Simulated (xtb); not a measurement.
# C3H6OS (SMILES CC1(O)CS1) at GFN2-xTB

Aim: the vertical ionisation energy of C3H6OS at GFN2-xTB, from 2 runs. 

The results are computed with xtb 6.7.1 later snapshot.

## Step 1: Starting point

The species is C3H6OS (11 atoms), meant as a singlet with charge 0. SMILES: `CC1(O)CS1`. The shape is that of a GFN2-xTB optimisation. This is one conformer, not always the lowest.

Bond lengths: C1–C2 1.506 Å, C2–O3 1.368 Å, C2–C4 1.483 Å, C2–S5 1.842 Å, C4–S5 1.813 Å, C1–H6 1.087 Å, C1–H7 1.089 Å, C1–H8 1.086 Å, O3–H9 0.965 Å, C4–H10 1.083 Å, C4–H11 1.081 Å. Some angles: C1–C2–O3 111.2°, C1–C2–C4 120.0°, C1–C2–S5 115.9°, O3–C2–C4 120.4°, O3–C2–S5 116.9°, C4–C2–S5 65.1°, C2–C4–S5 67.1°, C2–S5–C4 47.8°, C2–C1–H6 109.5°, C2–C1–H7 109.2°.

## Step 2: Energy and one-electron properties at GFN2-xTB

detailed.inp

```
$cube
   step=0.35
$write
   density=true
$end
```

geom.xyz

```xyz
11
C3H6OS
C     -1.03137    -0.90529     0.09299
C      0.07327     0.09677     0.29955
O      0.78709    -0.17928     1.43367
C      0.73710     0.72016    -0.87046
S     -0.37206     1.85938     0.00163
H     -1.65414    -0.94736     0.98318
H     -0.59537    -1.88917    -0.07208
H     -1.64149    -0.62733    -0.76080
H      1.49656     0.46319     1.55615
H      1.78907     0.96955    -0.80117
H      0.41136     0.43939    -1.86268
```

The run is started by

```bash
$ xtb geom.xyz -u 0 --input detailed.inp --sp | tee xtb.out
```

The program printed:

```text
* xtb version 6.7.1
[...]
          :  # basis functions                  32          :
[...]
          :  # electrons                        30          :
[...]
          :  Hamiltonian                  GFN2-xTB          :
[...]
          :  net charge                          0          :
          :  unpaired electrons                  0          :
[...]
   *** convergence criteria satisfied after 10 iterations ***
[...]
         ::                     SUMMARY                     ::
         :::::::::::::::::::::::::::::::::::::::::::::::::::::
         :: total energy             -16.774470401729 Eh    ::
         :: gradient norm              0.000814240315 Eh/a0 ::
         :: HOMO-LUMO gap              3.817189788609 eV    ::
         ::.................................................::
         :: SCC energy               -16.935888431118 Eh    ::
         :: -> isotropic ES            0.027594120312 Eh    ::
         :: -> anisotropic ES          0.001518132223 Eh    ::
         :: -> anisotropic XC          0.007555740583 Eh    ::
         :: -> dispersion             -0.006317517409 Eh    ::
         :: repulsion energy           0.161418029389 Eh    ::
         :: add. restraining           0.000000000000 Eh    ::
         :: total charge               0.000000000000 e     ::
         :::::::::::::::::::::::::::::::::::::::::::::::::::::
[...]
        15        2.0000           -0.3663954              -9.9701 (HOMO)
        16                         -0.2261163              -6.1529 (LUMO)
[...]
     #   Z          covCN         q      C6AA      α(0)
     1   6          3.767    -0.117    22.782     6.803
     2   6          3.774     0.207    17.367     5.938
     3   8          1.662    -0.403    20.905     6.172
     4   6          3.799    -0.032    21.144     6.547
     5  16          1.954    -0.269   152.645    20.794
     6   1          0.925     0.072     2.061     2.245
     7   1          0.925     0.064     2.152     2.294
     8   1          0.925     0.062     2.170     2.304
     9   1          0.805     0.311     0.688     1.303
    10   1          0.925     0.049     2.334     2.389
    11   1          0.926     0.055     2.261     2.351
[...]
     #   Z sym  total        # sym  WBO       # sym  WBO       # sym  WBO
 ---------------------------------------------------------------------------
     1   6      3.989 --     2      1.010     8      0.984     6      0.978
                             7      0.971
     2   6      3.925 --     3      1.054     1      1.010     4      1.000
                             5      0.854
     3   8      2.073 --     2      1.054     9      0.881
     4   6      3.951 --     2      1.000    11      0.975    10      0.975
                             5      0.945
     5  16      1.936 --     4      0.945     2      0.854
     6   1      0.995 --     1      0.978
     7   1      0.996 --     1      0.971
     8   1      0.996 --     1      0.984
     9   1      0.903 --     3      0.881
    10   1      0.998 --     4      0.975
[...]
molecular dipole:
                 x           y           z       tot (Debye)
 q only:        0.399      -0.638      -0.260
   full:        0.660      -0.685      -0.412       2.636
molecular quadrupole (traceless):
[...]
          | TOTAL ENERGY              -16.774470401729 Eh   |
          | GRADIENT NORM               0.000814240315 Eh/α |
          | HOMO-LUMO GAP               3.817189788609 eV   |
           -------------------------------------------------
[...]
```

Standard error:

```text
normal termination of xtb
```

Wall time 0.41 s (1 thread of Arm Neoverse V2, shared host).

Atomic charges (e):

```csv
atom,Mulliken
C1,-0.117
C2,+0.207
O3,-0.403
C4,-0.032
S5,-0.269
H6,+0.072
H7,+0.064
H8,+0.062
H9,+0.311
H10,+0.049
H11,+0.055
```

## Step 3: The doublet cation at the same level

xcontrol

```
$chrg 1
$spin 1
$cube
   step=0.4
$write
   density=true
   spin density=true
$end
```

mol.xyz

```xyz
11
start
C     -1.03137    -0.90529     0.09299
C      0.07327     0.09677     0.29955
O      0.78709    -0.17928     1.43367
C      0.73710     0.72016    -0.87046
S     -0.37206     1.85938     0.00163
H     -1.65414    -0.94736     0.98318
H     -0.59537    -1.88917    -0.07208
H     -1.64149    -0.62733    -0.76080
H      1.49656     0.46319     1.55615
H      1.78907     0.96955    -0.80117
H      0.41136     0.43939    -1.86268
```

The run is started by

```bash
$ xtb --input xcontrol -- mol.xyz > out.txt
```

The program printed:

```text
* xtb version 6.7.1
[...]
          :  # basis functions                  32          :
[...]
          :  # electrons                        29          :
[...]
          :  Hamiltonian                  GFN2-xTB          :
[...]
          :  net charge                          1          :
          :  unpaired electrons                  1          :
[...]
   *** convergence criteria satisfied after 15 iterations ***
[...]
         ::                     SUMMARY                     ::
         :::::::::::::::::::::::::::::::::::::::::::::::::::::
         :: total energy             -16.274980199998 Eh    ::
         :: gradient norm              0.053892979452 Eh/a0 ::
         :: HOMO-LUMO gap              4.804623166589 eV    ::
         ::.................................................::
         :: SCC energy               -16.436398229388 Eh    ::
         :: -> isotropic ES            0.116275287714 Eh    ::
         :: -> anisotropic ES         -0.001306427307 Eh    ::
         :: -> anisotropic XC          0.005883657112 Eh    ::
         :: -> dispersion             -0.005549415863 Eh    ::
         :: repulsion energy           0.161418029389 Eh    ::
         :: add. restraining           0.000000000000 Eh    ::
         :: total charge               1.000000000000 e     ::
         :::::::::::::::::::::::::::::::::::::::::::::::::::::
[...]
        15        1.1301           -0.6216775             -16.9167 (HOMO)
        16                         -0.4451108             -12.1121 (LUMO)
[...]
     #   Z          covCN         q      C6AA      α(0)
     1   6          3.767    -0.148    23.397     6.894
     2   6          3.774     0.185    17.693     5.993
     3   8          1.662    -0.326    19.471     5.957
     4   6          3.799    -0.092    22.254     6.717
     5  16          1.954     0.370   126.884    18.959
     6   1          0.925     0.128     1.550     1.947
     7   1          0.925     0.144     1.433     1.872
     8   1          0.925     0.098     1.805     2.101
     9   1          0.805     0.343     0.604     1.221
    10   1          0.925     0.143     1.443     1.878
    11   1          0.926     0.156     1.349     1.816
[...]
     #   Z sym  total        # sym  WBO       # sym  WBO       # sym  WBO
 ---------------------------------------------------------------------------
     1   6      3.935 --     2      1.009     8      0.973     6      0.954
                             7      0.922
     2   6      3.890 --     3      1.112     1      1.009     4      0.977
                             5      0.776
     3   8      2.138 --     2      1.112     9      0.860
     4   6      3.892 --     5      0.996     2      0.977    10      0.934
                            11      0.925
     5  16      1.975 --     4      0.996     2      0.776
     6   1      0.974 --     1      0.954
     7   1      0.964 --     1      0.922
     8   1      0.990 --     1      0.973
     9   1      0.882 --     3      0.860
    10   1      0.973 --     4      0.934
[...]
molecular dipole:
                 x           y           z       tot (Debye)
 q only:        0.150       1.404      -0.333
   full:        0.336       1.619      -0.426       4.340
molecular quadrupole (traceless):
[...]
          | TOTAL ENERGY              -16.274980199998 Eh   |
          | GRADIENT NORM               0.053892979452 Eh/α |
          | HOMO-LUMO GAP               4.804623166589 eV   |
           -------------------------------------------------
[...]
```

Standard error:

```text
normal termination of xtb
```

Run time: 0.35 s. Hardware: 1 thread of Arm Neoverse V2, shared host.

Atomic charges (e):

| atom | Mulliken |
| --- | --- |
| C1 | -0.148 |
| C2 | +0.185 |
| O3 | -0.326 |
| C4 | -0.092 |
| S5 | +0.370 |
| H6 | +0.128 |
| H7 | +0.144 |
| H8 | +0.098 |
| H9 | +0.343 |
| H10 | +0.143 |
| H11 | +0.156 |

## Step 4: What came out

Level: GFN2-xTB.

| quantity | value |
| --- | --- |
| singlet C3H6OS: total energy | -16.77447 Eh |
| singlet C3H6OS: dipole moment | 2.64 D |
| singlet C3H6OS: HOMO energy | -9.97 eV |
| singlet C3H6OS: LUMO energy | -6.15 eV |
| singlet C3H6OS: HOMO–LUMO gap | 3.82 eV |
| singlet C3H6OS: dispersion energy | -16.59 kJ/mol |
| singlet C3H6OS: mean polarisability (D4 model) | 59.1 bohr³ |
| doublet cation: total energy | -16.27498 Eh |
| doublet cation: HOMO energy (partly filled) | -16.92 eV |
| doublet cation: LUMO energy | -12.11 eV |
| doublet cation: dispersion energy | -14.57 kJ/mol |
| doublet cation: mean polarisability (D4 model) | 55.4 bohr³ |
| vertical ionisation energy (to the doublet cation) | 13.592 eV |

What this shows: The vertical ionisation energy comes to 13.59 eV (1311 kJ/mol). No empirical shift is applied, and without it xTB methods put this difference several eV too high. Mulliken charges (singlet C3H6OS) run from -0.40 on O3 to +0.31 on H9.
